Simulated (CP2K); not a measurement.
# C2H3O (acetyl radical): UHF/3-21G

What is the vertical doublet–quartet gap of C2H3O (acetyl radical) at UHF/3-21G? 

Program for the calculation: CP2K 2026.2.

5 further runs of the same task are left out: 3 that didn't finish, 2 set aside as unsound or not needed.

**1. The structure to begin with**

C2H3O: 6 atoms, total charge 0, spin state doublet. As SMILES, `C[C]=O`. The shape is that of a PBE0-D4/def2-TZVP optimisation.

Bond lengths: C1–C2 1.497 Å, C2–O3 1.175 Å, C1–H4 1.091 Å, C1–H5 1.094 Å, C1–H6 1.092 Å. Angles: C1–C2–O3 129.3°, C2–C1–H4 108.7°, C2–C1–H5 111.4°, C2–C1–H6 108.4°, H4–C1–H5 110.6°, H4–C1–H6 107.1°, H5–C1–H6 110.5°.

**2. A single-point energy at UHF/3-21G**

Input file molecule.xyz:

```xyz
6

C     -0.150600     0.360900    -0.246200
C     -0.095300    -0.937800     0.496900
O      0.811800    -1.439800     1.050900
H     -0.929700     0.983800     0.196900
H      0.814100     0.875700    -0.222400
H     -0.450200     0.157100    -1.276100
```

Input file gas.inp:

```
&GLOBAL
    PROJECT_NAME gas
    RUN_TYPE ENERGY
    PRINT_LEVEL MEDIUM
&END GLOBAL
&FORCE_EVAL
    METHOD Quickstep
    &DFT
        BASIS_SET_FILE_NAME ./3_21g.basis
        POTENTIAL_FILE_NAME POTENTIAL
        CHARGE 0
        MULTIPLICITY 2
        UKS T
        # Quickstep
        &QS
            METHOD GAPW
            EPS_DEFAULT 1.0E-10
        &END QS
        # real-space grids
        &MGRID
            CUTOFF 280
            REL_CUTOFF 50
            NGRIDS 4
        &END MGRID
        &POISSON
            PERIODIC NONE
            POISSON_SOLVER MULTIPOLE
        &END POISSON
        # self-consistent field
        &SCF
            SCF_GUESS ATOMIC
            EPS_SCF 1.0E-06
            MAX_SCF 50
            &OT ON
                MINIMIZER DIIS
                PRECONDITIONER FULL_SINGLE_INVERSE
            &END OT
            &OUTER_SCF
                EPS_SCF 1.0E-06
                MAX_SCF 5
            &END OUTER_SCF
        &END SCF
        &XC
            &XC_FUNCTIONAL NONE
            &END XC_FUNCTIONAL
            &HF
                FRACTION 1
                &SCREENING
                    EPS_SCHWARZ 1.0E-10
                    SCREEN_ON_INITIAL_P F
                &END SCREENING
                &INTERACTION_POTENTIAL
                    POTENTIAL_TYPE COULOMB
                &END INTERACTION_POTENTIAL
                &MEMORY
                    MAX_MEMORY 1050
                &END MEMORY
            &END HF
        &END XC
        # extra output
        &PRINT
            &MOMENTS
                PERIODIC F
                REFERENCE COM
                MAX_MOMENT 1
            &END MOMENTS
            &MO_CUBES
                NLUMO 5
                NHOMO -1
                WRITE_CUBE F
            &END MO_CUBES
            &LOWDIN ON
            &END LOWDIN
            &HIRSHFELD OFF
            &END HIRSHFELD
            &MO_MOLDEN ON
                NDIGITS 8
                NLUMO 5
            &END MO_MOLDEN
        &END PRINT
    &END DFT
    # structure
    &SUBSYS
        # vacuum box
        &CELL
            ABC [angstrom] 8.7 9.4 9.3
            PERIODIC NONE
        &END CELL
        &TOPOLOGY
            COORD_FILE_NAME molecule.xyz
            COORD_FILE_FORMAT XYZ
            &CENTER_COORDINATES
            &END CENTER_COORDINATES
        &END TOPOLOGY
        &KIND C
            BASIS_SET 3-21G
            POTENTIAL ALL
            LEBEDEV_GRID 194
            RADIAL_GRID 100
        &END KIND
        &KIND O
            BASIS_SET 3-21G
            POTENTIAL ALL
            LEBEDEV_GRID 194
            RADIAL_GRID 100
        &END KIND
        &KIND H
            BASIS_SET 3-21G
            POTENTIAL ALL
            LEBEDEV_GRID 194
            RADIAL_GRID 100
        &END KIND
    &END SUBSYS
&END FORCE_EVAL
```

Launch:

```
$ OMP_NUM_THREADS=1 cp2k.psmp -i gas.inp > gas.out 2>&1
```

Output:

```text
CP2K| version string:                                       CP2K version 2026.2
 CP2K| Input file name                                                   gas.inp

 GLOBAL| Basis set file name                                       ./3_21g.basis
 GLOBAL| Potential file name                                           POTENTIAL
 GLOBAL| Coordinate file name                                       molecule.xyz
 GLOBAL| Method name                                                        CP2K
 GLOBAL| Project name                                                        gas
 GLOBAL| Run type                                                         ENERGY
 GLOBAL| FFT library                                                       FFTW3
 GLOBAL| Diagonalization library                                       ScaLAPACK
 GLOBAL| Global print level                                               MEDIUM
 GLOBAL| Total number of message passing processes                             1
 GLOBAL| Number of threads for this process                                    1
 GLOBAL| CPU model name                                                  UNKNOWN

 CELL| Volume [angstrom^3]:                                           760.554000
 CELL| Vector a [angstrom]:       8.700     0.000     0.000   |a| =     8.700000
 CELL| Vector b [angstrom]:       0.000     9.400     0.000   |b| =     9.400000
 CELL| Vector c [angstrom]:       0.000     0.000     9.300   |c| =     9.300000
 CELL| Angle (b,c), alpha [degree]:                                    90.000000
 CELL| Angle (a,c), beta  [degree]:                                    90.000000
 CELL| Angle (a,b), gamma [degree]:                                    90.000000
 CELL| Numerically orthorhombic:                                             YES
 CELL| Periodicity                                                          NONE

 GENERATE|  Preliminary Number of Bonds generated:                             0
 GENERATE|  Achieved consistency in connectivity generation.

 PW_GRID| Information for grid number                                          1
 PW_GRID| Cutoff [a.u.]                                                     36.0
 PW_GRID| spherical cutoff:                                                   NO
 PW_GRID|   Bounds   1              0      49                Points:          50
 PW_GRID|   Bounds   2              0      49                Points:          50
 PW_GRID|   Bounds   3              0      49                Points:          50
 PW_GRID| Volume element (a.u.^3)  0.4106E-01     Volume (a.u.^3)      5132.4729
 PW_GRID| Grid span                                                    HALFSPACE

 DFT| Spin unrestricted (spin-polarized) Kohn-Sham calculation               UKS
 DFT| Multiplicity                                                             2
 DFT| Number of spin states                                                    2
 DFT| Charge                                                                   0
 DFT| Self-interaction correction (SIC)                                       NO
 DFT| Cutoffs: density                                              1.000000E-10
 DFT|          gradient                                             1.000000E-10
 DFT|          tau                                                  1.000000E-10
 DFT|          cutoff_smoothing_range                               0.000000E+00
 DFT| XC density smoothing                                                  NONE
 DFT| XC derivatives                                                          PW

 FUNCTIONAL| NO EXCHANGE-CORRELATION FUNCTIONAL USED.

[... 239 lines left out ...]
  Decoupling Energy:                                               0.0009575272
[... 9 lines left out ...]
  Decoupling Energy:                                               0.0008378445
[... 9 lines left out ...]
  Decoupling Energy:                                               0.0006368771
[... 9 lines left out ...]
  Decoupling Energy:                                               0.0005310837
[... 9 lines left out ...]
  Decoupling Energy:                                               0.0004318333
[... 9 lines left out ...]
  Decoupling Energy:                                               0.0003764075
[... 9 lines left out ...]
  Decoupling Energy:                                               0.0003289945
[... 9 lines left out ...]
  Decoupling Energy:                                               0.0002941974
[... 9 lines left out ...]
  Decoupling Energy:                                               0.0002676751
[... 9 lines left out ...]
  Decoupling Energy:                                               0.0002472657
[... 19 lines left out ...]
  Exchange-correlation energy:                                  0.00000000000000
[... 23 lines left out ...]
  Decoupling Energy:                                               0.0002403702
[... 9 lines left out ...]
  Decoupling Energy:                                               0.0001828330
[... 9 lines left out ...]
  Decoupling Energy:                                               0.0002520733
[... 9 lines left out ...]
  Decoupling Energy:                                               0.0002962302
[... 9 lines left out ...]
  Decoupling Energy:                                               0.0003316141
[... 9 lines left out ...]
  Decoupling Energy:                                               0.0003673764
[... 9 lines left out ...]
  Decoupling Energy:                                               0.0003866187
[... 9 lines left out ...]
  Decoupling Energy:                                               0.0003924974
[... 9 lines left out ...]
  Decoupling Energy:                                               0.0003925819
[... 9 lines left out ...]
  Decoupling Energy:                                               0.0003910306
[... 21 lines left out ...]
  Core Hamiltonian energy:                                    -19.12429282139341
[... 9 lines left out ...]
  outer SCF iter =    2 RMS gradient =   0.35E-03 energy =       -151.4383102311
[... 21 lines left out ...]
  Decoupling Energy:                                               0.0003878669
[... 9 lines left out ...]
  Decoupling Energy:                                               0.0003874273
[... 9 lines left out ...]
  Decoupling Energy:                                               0.0003871005
[... 9 lines left out ...]
  Decoupling Energy:                                               0.0003862385
[... 9 lines left out ...]
  Decoupling Energy:                                               0.0003859233
[... 9 lines left out ...]
  Decoupling Energy:                                               0.0003858225
[... 9 lines left out ...]
  Decoupling Energy:                                               0.0003857840
[... 9 lines left out ...]
  Decoupling Energy:                                               0.0003858225
[... 9 lines left out ...]
  Decoupling Energy:                                               0.0003859026
[... 9 lines left out ...]
  Decoupling Energy:                                               0.0003859600
[... 18 lines left out ...]
  Hartree-Fock Exchange energy:                               -19.54827682558782
[... 24 lines left out ...]
  Decoupling Energy:                                               0.0003859691
[... 9 lines left out ...]
  Decoupling Energy:                                               0.0003859493
[... 9 lines left out ...]
  Decoupling Energy:                                               0.0003860188
[... 9 lines left out ...]
  Decoupling Energy:                                               0.0003860353
[... 9 lines left out ...]
  Decoupling Energy:                                               0.0003860515
[... 9 lines left out ...]
  Decoupling Energy:                                               0.0003860524
[... 9 lines left out ...]
  Decoupling Energy:                                               0.0003860489
[... 9 lines left out ...]
  Decoupling Energy:                                               0.0003860484
[... 16 lines left out ...]
  Hartree-Fock Exchange energy:                               -19.54816294847995
[... 1 line left out ...]
  GAPW| Exc from hard and soft atomic rho1:                     0.00000000000000
  GAPW| local Eh = 1 center integrals:                        -23.37548157741818

  Total energy:                                              -151.43839177909260

  outer SCF iter =    4 RMS gradient =   0.91E-06 energy =       -151.4383917791
  outer SCF loop converged in   4 iterations or  187 steps

  Using OT eigensolver for additional unoccupied orbitals spin            1
  Lowest Eigenvalues of the unoccupied subspace spin            1
 -----------------------------------------------------
 OT| Eigensolver reached convergence in 43 iterations
       0.16141455      0.27742895      0.31116877      0.32539821
       0.43531501

  Using OT eigensolver for additional unoccupied orbitals spin            2
  Lowest Eigenvalues of the unoccupied subspace spin            2
 -----------------------------------------------------
 OT| Eigensolver reached convergence in 61 iterations
       0.14157361      0.18663106      0.28121859      0.32678887
       0.33448174

 MO_MOLDEN| Writing      5 unoccupied orbitals to molden file

  Integrated spin density:                                          0.9999946650
  Integrated absolute spin density:                                 1.1365384691
  Ideal and single determinant S**2 :                    0.750000       0.767078

 !-----------------------------------------------------------------------------!
                     Mulliken Population Analysis

 #  Atom  Element  Kind  Atomic population (alpha,beta) Net charge  Spin moment
       1     C        1         3.402028     3.336618    -0.738645     0.065410
       2     C        1         3.153439     2.365772     0.480789     0.787667
       3     O        2         4.309868     4.192554    -0.502422     0.117314
       4     H        3         0.368875     0.376727     0.254398    -0.007852
       5     H        3         0.396934     0.351840     0.251226     0.045093
       6     H        3         0.368857     0.376488     0.254655    -0.007631
 # Total charge and spin       12.000000    11.000000    -0.000000     1.000000

 !-----------------------------------------------------------------------------!

 LOWDIN POPULATION ANALYSIS

 #  Atom  Element  Kind  Atomic population (alpha,beta) Net charge  Spin moment
       1     C        1         3.207004     3.125989    -0.332993     0.081015
       2     C        1         3.306812     2.559489     0.133700     0.747323
       3     O        2         4.158612     4.013836    -0.172448     0.144776
       4     H        3         0.434876     0.438682     0.126442    -0.003805
       5     H        3         0.457944     0.423546     0.118509     0.034398
       6     H        3         0.434751     0.438459     0.126790    -0.003708
 # Total charge and spin       12.000000    11.000000    -0.000000     1.000000

 ELECTRIC/MAGNETIC MOMENTS
  Reference Point [Bohr]              8.74504512      8.08629886      9.81275570
  Charges
    Electronic=    -23.00000000    Core=    23.00000000    Total=    -0.00000000
  Dipoles are based on the traditional operator.
  Dipole moment [Debye]
    X= -0.1213006E+01 Y=  0.2133400E+01 Z= -0.1563863E+01  Total=      2.9100599

  Eigenvalues of the occupied subspace spin            1
 ---------------------------------------------
     -20.49878584    -11.28655818    -11.20319406     -1.45768323
      -1.04091206     -0.76244265     -0.67928503     -0.64578596
      -0.62382756     -0.56239767     -0.51932536     -0.34916848
 Fermi Energy [eV] :   -9.501357

  Eigenvalues of the occupied subspace spin            2
 ---------------------------------------------
     -20.49016770    -11.26496080    -11.19833980     -1.43179704
      -1.01532331     -0.71787404     -0.61617211     -0.61382528
      -0.60679499     -0.53041834     -0.48550813
 Fermi Energy [eV] :  -13.211348

  Using OT eigensolver for additional unoccupied orbitals spin            1
  Lowest Eigenvalues of the unoccupied subspace spin            1
 -----------------------------------------------------
 OT| Eigensolver reached convergence in 43 iterations
       0.16141455      0.27742895      0.31116877      0.32539821
       0.43531501

  Using OT eigensolver for additional unoccupied orbitals spin            2
  Lowest Eigenvalues of the unoccupied subspace spin            2
 -----------------------------------------------------
 OT| Eigensolver reached convergence in 61 iterations
       0.14157361      0.18663106      0.28121859      0.32678887
       0.33448174

 HOMO - LUMO gap [eV] :   13.893671
 HOMO - LUMO gap [eV] :   17.063762

 ENERGY| Total FORCE_EVAL ( QS ) energy [hartree]           -151.438391779092598

 MEMORY| Estimated peak process memory [MiB]                                 452

 -------------------------------------------------------------------------------
 ----                             MULTIGRID INFO                            ----
 -------------------------------------------------------------------------------
 count for grid        1:           1591          cutoff [a.u.]          140.00
 count for grid        2:            296          cutoff [a.u.]           46.67
 count for grid        3:            112          cutoff [a.u.]           15.56
 count for grid        4:             12          cutoff [a.u.]            5.19
 total gridlevel count  :           2011

 -------------------------------------------------------------------------------
 -                                                                             -
 -                                T I M I N G                                  -
 -                                                                             -
 -------------------------------------------------------------------------------
 SUBROUTINE                       CALLS  ASD         SELF TIME        TOTAL TIME
                                MAXIMUM       AVERAGE  MAXIMUM  AVERAGE  MAXIMUM
 CP2K                                 1  1.0    0.015    0.015   89.150   89.150
 qs_energies                          1  2.0    0.000    0.000   88.795   88.795
 scf_env_do_scf                       1  3.0    0.000    0.000   87.208   87.208
 scf_env_do_scf_inner_loop          187  4.0    0.013    0.013   85.705   85.705
 fft_wrap_pw1pw2                   3751  9.3    0.052    0.052   64.850   64.850
 fft_wrap_pw1pw2_140               1501 10.1    0.269    0.269   58.398   58.398
 qs_ks_update_qs_env                191  5.0    0.001    0.001   47.834   47.834
 rebuild_ks_matrix                  187  6.0    0.001    0.001   47.821   47.821
 qs_ks_build_kohn_sham_matrix       187  7.0    0.029    0.029   47.820   47.820
 fft3d_s                           3752 11.3   39.890   39.890   39.904   39.904
 qs_rho_update_rho_low              188  5.0    0.003    0.003   36.075   36.075
 calculate_rho_elec                 376  6.0    1.022    1.022   36.014   36.014
 density_rs2pw                      376  7.0    0.017    0.017   33.362   33.362
 sum_up_and_integrate               187  8.0    0.002    0.002   21.847   21.847
 integrate_v_rspace                 374  9.0    0.013    0.013   21.844   21.844
 -------------------------------------------------------------------------------

 -------------------------------------------------------------------------------
```

It took 90 s on 1 thread of Arm Neoverse N1, shared host; peak memory 0.44 GiB.

[end of part 1 of 2]
